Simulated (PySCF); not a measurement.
# H2O3 (trioxidane) at 4 levels

Aim: a comparison of 4 runs (HF/STO-3G, HF/3-21G, B3LYP/6-31G*, SCS-MP2/cc-pVTZ) of H2O3 (trioxidane). The job is set up through a Python script.

Program for the calculation: PySCF 2.14.0.

3 further runs of the same task are left out: 3 set aside as unsound or not needed.

## Step 1: The molecule

H2O3 has 5 atoms, charge 0, and is taken as a singlet. As SMILES, `OOO`. The coordinates come from a GFN2-xTB relaxation. This is a higher conformer, about 11 kJ/mol above the lowest found by a separate search.

Bond lengths: O1–O2 1.390 Å, O2–O3 1.391 Å, O1–H4 0.972 Å, O3–H5 0.972 Å. Angles: O1–O2–O3 110.7°, O2–O1–H4 106.7°, O2–O3–H5 106.5°.

## Step 2: The energy at HF/STO-3G (run 1)

run.py reads:

```python
# OOO
from pyscf import gto, scf

system = gto.M(
    atom=[
    ('O', (-0.984020, -0.692710, -0.137760)),
    ('O', (-0.127030, -0.049090, 0.747210)),
    ('O', (1.176430, -0.056790, 0.262120)),
    ('H', (-1.378730, -0.001520, -0.695970)),
    ('H', (1.313340, 0.800110, -0.175600)),
],
    verbose=3,
    spin=0,
    basis='sto-3g',
    max_memory=1860,
)

calc0 = scf.RHF(system)
calc0.conv_tol = 1e-10
calc0.kernel()
if not calc0.converged:
    calc0 = calc0.newton().run(calc0.mo_coeff, calc0.mo_occ)

e_final = calc0.e_tot
print('Final energy', e_final)
```

Launch:

```bash
$ OMP_NUM_THREADS=1 python run.py
```

The log of the run:

```text
converged SCF energy = -222.570830296667
Final energy -222.57083029666745
```

Wall time 4.3 s (1 thread of Intel Xeon at 2.50GHz (Skylake/Cascade Lake), shared host); peak memory 0.098 GiB.

## Step 3: The energy at HF/3-21G (run 2)

input.py reads:

```python
from pyscf import gto, scf

mol = gto.Mole()
mol.atom = '''
O     -1.859528    -1.309032    -0.260329
O     -0.240052    -0.092767     1.412022
O      2.223131    -0.107318     0.495335
H     -2.605422    -0.002872    -1.315193
H      2.481853     1.511989    -0.331836
'''
mol.basis = '3-21g'
mol.max_memory = 1860
mol.unit = 'bohr'
mol.verbose = 3
mol.build()

mf = scf.RHF(mol)
mf.conv_tol = 1e-10
mf.kernel()
if not mf.converged:
    mf = mf.newton().run(mf.mo_coeff, mf.mo_occ)

e_tot = mf.e_tot
print('E(%s) = %.9f' % ('HF', e_tot))
```

Launch:

```bash
$ OMP_NUM_THREADS=1 python input.py
```

The log of the run:

```text
converged SCF energy = -224.295825335094
E(HF) = -224.295825335
```

Wall time 2.3 s (1 thread of Intel Xeon at 2.50GHz (Skylake/Cascade Lake), shared host); peak memory 0.1 GiB.

## Step 4: The energy at B3LYP/6-31G(d) (spherical functions) (run 3)

calc.py reads:

```python
from pyscf import gto, dft

mol = gto.M(
    atom='''
O       -0.984020      -0.692710      -0.137760
O       -0.127030      -0.049090       0.747210
O        1.176430      -0.056790       0.262120
H       -1.378730      -0.001520      -0.695970
H        1.313340       0.800110      -0.175600
''',
    spin=0,
    basis='6-31g*',
    charge=0,
    max_memory=1860,
    verbose=3,
)

myscf = dft.RKS(mol, xc='b3lyp')
myscf.grids.level = 5
myscf.conv_tol = 1e-10
myscf.kernel()
if not myscf.converged:
    myscf = myscf.newton().run(myscf.mo_coeff, myscf.mo_occ)

etot = myscf.e_tot
print('E(%s) = %.9f' % ('B3LYP', etot))
```

Launch:

```bash
$ OMP_NUM_THREADS=1 python calc.py
```

The log of the run:

```text
converged SCF energy = -226.664565060468
E(B3LYP) = -226.664565060
```

Run time: 20 s. Hardware: 1 thread of Intel Xeon at 2.50GHz (Skylake/Cascade Lake), shared host; peak memory 0.26 GiB.

## Step 5: The energy at SCS-MP2/cc-pVTZ (run 4)

input.xyz reads:

```xyz
5

O     -0.984020    -0.692710    -0.137760
O     -0.127030    -0.049090     0.747210
O      1.176430    -0.056790     0.262120
H     -1.378730    -0.001520    -0.695970
H      1.313340     0.800110    -0.175600
```

run.py reads:

```python
from pyscf import gto, scf, mp

mol = gto.Mole()
mol.atom = 'input.xyz'
mol.max_memory = 1860
mol.verbose = 4
mol.spin = 0
mol.basis = 'cc-pvtz'
mol.build()

mf = scf.RHF(mol)
mf.conv_tol = 1e-10
mf.kernel()
if not mf.converged:
    mf = mf.newton().run(mf.mo_coeff, mf.mo_occ)

pt = mp.MP2(mf, frozen=3).run()
e_tot = mf.e_tot + 1.2 * pt.e_corr_os + pt.e_corr_ss / 3
print('E(%s) = %.9f' % ('SCS-MP2', e_tot))
```

Launch:

```bash
$ OMP_NUM_THREADS=1 python run.py
```

The log of the run:

```text
PySCF version 2.14.0

[... 63 lines left out ...]
converged SCF energy = -225.630269602616
[... 1 line left out ...]
******** <class 'pyscf.mp.mp2.RMP2'> ********
nocc = 10, nmo = 115
frozen orbitals 3
E(RMP2) = -226.361248151405  E_corr = -0.730978548789296
E(SCS-RMP2) = -226.346940011253  E_corr = -0.716670408636585
E_corr(same-spin) = -0.185196749896812
E_corr(oppo-spin) = -0.545781798892484
E(SCS-MP2) = -226.346940011
```

Run time: 16 s. Hardware: 1 thread of Intel Xeon at 2.50GHz (Skylake/Cascade Lake), shared host; peak memory 0.36 GiB.

## Step 6: The series

```tsv
run	level	integration grid	frozen core orbitals	energy (Eh)	dipole moment (D) of the reference	HOMO energy (eV)	LUMO energy (eV)	wall time
1	HF/STO-3G	–	–	-222.570830	2.89	-9.95	11.89	4.3 s
2	HF/3-21G	–	–	-224.295825	4.09	-12.86	5.85	2.3 s
3	B3LYP/6-31G* (spherical functions)	5	–	-226.664565	3.34	-7.78	0.56	20 s
4	SCS-MP2/cc-pVTZ	–	3	-226.346940	3.40	-13.27	3.47	16 s
```

## Step 7: What came out

```
                                          quantity          value
                               run 4: total energy  -226.34694 Eh
       run 4: dipole moment (Hartree–Fock density)         3.40 D
        run 4: HOMO energy (Hartree–Fock orbitals)      -13.27 eV
        run 4: LUMO energy (Hartree–Fock orbitals)        3.47 eV
      run 4: HOMO–LUMO gap (Hartree–Fock orbitals)       16.73 eV
run 4: correlation energy (3 core orbitals frozen)     -716.7 mEh
```

Over runs 1, 2, 3 the dipole moment (its size) runs from 2.89 D (HF/STO-3G) to 4.09 D (HF/3-21G). Over runs 1, 2, 3 the HOMO–LUMO gap runs from 8.34 eV (B3LYP/6-31G*) to 21.84 eV (HF/STO-3G). The two ends differ in method and basis. In run 1 the basis is minimal, so the values are rough. All runs together took 42 s, the longest 20 s.
